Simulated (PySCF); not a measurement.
# AlClH2 (SMILES [H][Al]([H])[Cl]): CISD/STO-3G

Aim: the vertical singlet–triplet gap of AlClH2 at CISD/STO-3G, from 2 runs. The job is set up through a Python script.

The calculation is run with PySCF 2.14.0.

## Step 1: The structure to begin with

AlClH2 has 4 atoms, charge 0, and is taken as a singlet. As SMILES, `[H][Al]([H])[Cl]`. The shape comes from GFN2-xTB, which is rough for such elements, and wasn't checked as a minimum.

Bond lengths: Al1–Cl4 2.014 Å, Al1–H2 1.538 Å, Al1–H3 1.538 Å. Angles: H2–Al1–Cl4 121.9°, H3–Al1–Cl4 121.9°, H2–Al1–H3 116.1°.

## Step 2: A single-point energy at CISD/STO-3G

run.py reads:

```python
from pyscf import gto, ci

mol = gto.Mole()
mol.atom = '''
Al       0.049780       0.082930      -0.002200
H        1.587020       0.109500       0.013310
H       -0.651090       1.451440      -0.019500
Cl      -0.985710      -1.643880       0.008400
'''
mol.verbose = 4
mol.charge = 0
mol.max_memory = 1860
mol.basis = 'sto-3g'
mol.build()

mf = mol.RHF()
mf.conv_tol = 1e-10
mf.kernel()
if not mf.converged:
    mf = mf.newton().run(mf.mo_coeff, mf.mo_occ)

cisd = ci.CISD(mf, frozen=10)
cisd.kernel()
e_final = cisd.e_tot
print(f'total energy: {e_final:.8f} hartree')
```

Launch:

```sh
$ OMP_NUM_THREADS=1 python run.py
```

The program printed:

```text
PySCF version 2.14.0

[INPUT] num. atoms = 4
[INPUT] num. electrons = 32
[INPUT] charge = 0
[INPUT] spin (= nelec alpha-beta = 2S) = 0
[INPUT] symmetry False subgroup None
[INPUT] Mole.unit = angstrom
[INPUT] Symbol           X                Y                Z      unit          X                Y                Z       unit  Magmom
[INPUT]  1 Al     0.049780000000   0.082930000000  -0.002200000000 AA    0.094070566481   0.156714987510  -0.004157397474 Bohr   0.0
[INPUT]  2 H      1.587020000000   0.109500000000   0.013310000000 AA    2.999033154207   0.206925010640   0.025152254718 Bohr   0.0
[INPUT]  3 H     -0.651090000000   1.451440000000  -0.019500000000 AA   -1.230381782443   2.742824086239  -0.036849659429 Bohr   0.0
[INPUT]  4 Cl    -0.985710000000  -1.643880000000   0.008400000000 AA   -1.862721938245  -3.106482981650   0.015873699446 Bohr   0.0

nuclear repulsion = 73.0114493092243
number of shells = 12
number of NR pGTOs = 60
number of NR cGTOs = 20
basis = sto-3g
ecp = {}

******** <class 'pyscf.scf.hf.RHF'> ********
method = RHF
initial guess = minao
damping factor = 0
level_shift factor = 0
DIIS = <class 'pyscf.scf.diis.CDIIS'>
diis_start_cycle = 1
diis_space = 8
diis_damp = 0
SCF conv_tol = 1e-10
SCF conv_tol_grad = None
SCF max_cycles = 50
direct_scf = True
direct_scf_tol = 1e-13
Set gradient conv threshold to 1e-05
Initial guess from minao.
init E= -694.202093633639
  HOMO = -0.327307239182949  LUMO = 0.201673355165907  gap/eV = 14.39430
cycle= 1 E= -694.806293947328  delta_E= -0.604  |g|= 0.209  |ddm|= 1.95
  HOMO = -0.332155994259132  LUMO = 0.261120459440935  gap/eV = 16.14387
cycle= 2 E= -694.829790034971  delta_E= -0.0235  |g|= 0.037  |ddm|= 0.475
  HOMO = -0.344351177043984  LUMO = 0.29293864927371  gap/eV = 17.34154
cycle= 3 E= -694.830552120647  delta_E= -0.000762  |g|= 0.00865  |ddm|= 0.0763
  HOMO = -0.345283786750173  LUMO = 0.292117823148629  gap/eV = 17.34458
cycle= 4 E= -694.830606621801  delta_E= -5.45e-05  |g|= 0.00092  |ddm|= 0.025
  HOMO = -0.345247572222986  LUMO = 0.291880958812731  gap/eV = 17.33715
cycle= 5 E= -694.830607351799  delta_E= -7.3e-07  |g|= 0.000172  |ddm|= 0.00289
  HOMO = -0.345246850681137  LUMO = 0.291894235845262  gap/eV = 17.33749
cycle= 6 E= -694.830607383643  delta_E= -3.18e-08  |g|= 1.53e-05  |ddm|= 0.000664
  HOMO = -0.345246677328023  LUMO = 0.291897084744668  gap/eV = 17.33756
cycle= 7 E= -694.830607383861  delta_E= -2.18e-10  |g|= 1.14e-06  |ddm|= 5.66e-05
  HOMO = -0.345246795882008  LUMO = 0.29189691285027  gap/eV = 17.33756
cycle= 8 E= -694.830607383862  delta_E= -1.02e-12  |g|= 8.09e-08  |ddm|= 2.67e-06
  HOMO = -0.345246790895686  LUMO = 0.291896932636087  gap/eV = 17.33756
Extra cycle  E= -694.830607383862  delta_E=    0  |g|= 1.63e-08  |ddm|= 1.62e-07
converged SCF energy = -694.830607383862

******** <class 'pyscf.ci.cisd.RCISD'> ********
CISD nocc = 6, nmo = 10
frozen orbitals 10
max_cycle = 50
direct = 0
conv_tol = 1e-09
max_cycle = 50
max_space = 12
lindep = 0
nroots = 1
Init t2, MP2 energy = -0.0322868814588445
RCISD converged
E(RCISD) = -694.8757717171492  E_corr = -0.04516433328718124
total energy: -694.87577172 hartree
```

Run time: 1.1 s. Hardware: 1 thread of Arm Neoverse N1, shared host; peak memory 0.12 GiB.

## Step 3: The triplet at the same level

calc.py reads:

```python
from pyscf import gto, scf, ci

mol = gto.Mole()
mol.atom = [
    ('Al', (0.049780, 0.082930, -0.002200)),
    ('H', (1.587020, 0.109500, 0.013310)),
    ('H', (-0.651090, 1.451440, -0.019500)),
    ('Cl', (-0.985710, -1.643880, 0.008400)),
]
mol.charge = 0
mol.verbose = 4
mol.basis = 'sto-3g'
mol.max_memory = 1860
mol.spin = 2
mol.build()

mf = scf.UHF(mol)
mf.conv_tol = 1e-10
mf.kernel()
if not mf.converged:
    mf = mf.newton().run(mf.mo_coeff, mf.mo_occ)

cisd = ci.CISD(mf, frozen=10)
cisd.kernel()
e_tot = cisd.e_tot
print(f'total energy: {e_tot:.8f} hartree')
```

Launch:

```sh
$ OMP_NUM_THREADS=1 python calc.py
```

The program printed:

```text
PySCF version 2.14.0

[INPUT] num. atoms = 4
[INPUT] num. electrons = 32
[INPUT] charge = 0
[INPUT] spin (= nelec alpha-beta = 2S) = 2
[INPUT] symmetry False subgroup None
[INPUT] Mole.unit = angstrom
[INPUT] Symbol           X                Y                Z      unit          X                Y                Z       unit  Magmom
[INPUT]  1 Al     0.049780000000   0.082930000000  -0.002200000000 AA    0.094070566481   0.156714987510  -0.004157397474 Bohr   0.0
[INPUT]  2 H      1.587020000000   0.109500000000   0.013310000000 AA    2.999033154207   0.206925010640   0.025152254718 Bohr   0.0
[INPUT]  3 H     -0.651090000000   1.451440000000  -0.019500000000 AA   -1.230381782443   2.742824086239  -0.036849659429 Bohr   0.0
[INPUT]  4 Cl    -0.985710000000  -1.643880000000   0.008400000000 AA   -1.862721938245  -3.106482981650   0.015873699446 Bohr   0.0

nuclear repulsion = 73.0114493092243
number of shells = 12
number of NR pGTOs = 60
number of NR cGTOs = 20
basis = sto-3g
ecp = {}

******** <class 'pyscf.scf.uhf.UHF'> ********
method = UHF
initial guess = minao
damping factor = 0
level_shift factor = 0
DIIS = <class 'pyscf.scf.diis.CDIIS'>
diis_start_cycle = 1
diis_space = 8
diis_damp = 0
SCF conv_tol = 1e-10
SCF conv_tol_grad = None
SCF max_cycles = 50
direct_scf = True
direct_scf_tol = 1e-13
number electrons alpha = 17  beta = 15
Set gradient conv threshold to 1e-05
init E= -694.202093633639
[... the frontier-level lines of each cycle are left out ...]


cycle= 1 E= -694.485958527511  delta_E= -0.284  |g|= 0.147  |ddm|= 1.81


cycle= 2 E= -694.514780077397  delta_E= -0.0288  |g|= 0.0393  |ddm|= 0.363
cycle= 3 E= -694.517388997131  delta_E= -0.00261  |g|= 0.0155  |ddm|= 0.107
cycle= 4 E= -694.518015213067  delta_E= -0.000626  |g|= 0.00564  |ddm|= 0.0637
cycle= 5 E= -694.518139654662  delta_E= -0.000124  |g|= 0.00154  |ddm|= 0.0357
cycle= 6 E= -694.518153831525  delta_E= -1.42e-05  |g|= 0.000821  |ddm|= 0.0114
cycle= 7 E= -694.518159425292  delta_E= -5.59e-06  |g|= 0.000455  |ddm|= 0.0105
cycle= 8 E= -694.51816134729  delta_E= -1.92e-06  |g|= 0.000355  |ddm|= 0.00688
cycle= 9 E= -694.518164027343  delta_E= -2.68e-06  |g|= 0.00013  |ddm|= 0.0159
cycle= 10 E= -694.518164350925  delta_E= -3.24e-07  |g|= 3.27e-05  |ddm|= 0.00675
cycle= 11 E= -694.518164358699  delta_E= -7.77e-09  |g|= 9.75e-06  |ddm|= 0.00095
cycle= 12 E= -694.518164358999  delta_E= -3e-10  |g|= 2.14e-06  |ddm|= 0.000129
cycle= 13 E= -694.518164359016  delta_E= -1.68e-11  |g|= 1.59e-06  |ddm|= 1e-05
Extra cycle  E= -694.518164359025  delta_E= -9.32e-12  |g|= 1.5e-06  |ddm|= 4.59e-06
converged SCF energy = -694.518164359025  <S^2> = 2.0362683  2S+1 = 3.0240822

******** <class 'pyscf.ci.ucisd.UCISD'> ********
CISD nocc = (np.int64(7), np.int64(5)), nmo = (10, 10)
frozen orbitals 10
max_cycle = 50
direct = 0
conv_tol = 1e-09
max_cycle = 50
max_space = 12
lindep = 0
nroots = 1
Init t2, MP2 energy = -0.0279613457626658
UCISD converged
E(UCISD) = -694.568687135963  E_corr = -0.05052277693753444
total energy: -694.56868714 hartree
```

Run time: 1.2 s. Hardware: 1 thread of Arm Neoverse N1, shared host; peak memory 0.1 GiB.

## Step 4: Outcome

At CISD/STO-3G, 10 core orbitals frozen:

| quantity | value |
| --- | --- |
| singlet: total energy | -694.87577 Eh |
| singlet: dipole moment (Hartree–Fock density) | 2.31 D |
| singlet: HOMO energy (Hartree–Fock orbitals) | -9.39 eV |
| singlet: LUMO energy (Hartree–Fock orbitals) | 7.94 eV |
| singlet: HOMO–LUMO gap (Hartree–Fock orbitals) | 17.34 eV |
| singlet: correlation energy (10 core orbitals frozen) | -45.2 mEh |
| triplet: total energy | -694.56869 Eh |
| triplet: dipole moment (Hartree–Fock density) | 4.21 D |
| triplet: HOMO energy (Hartree–Fock orbitals) (highest over α and β) | -1.21 eV |
| triplet: LUMO energy (Hartree–Fock orbitals) (lowest over α and β) | -0.52 eV |
| triplet: correlation energy (10 core orbitals frozen) | -50.5 mEh |
| triplet: ⟨S²⟩ | 2.036 |
| vertical energy of the triplet above the singlet | 8.356 eV |

At this shape the triplet lies 8.36 eV (806 kJ/mol) above the singlet. Mulliken charges (singlet) of the mean-field density run from -0.50 on Cl4 to +1.00 on Al1.
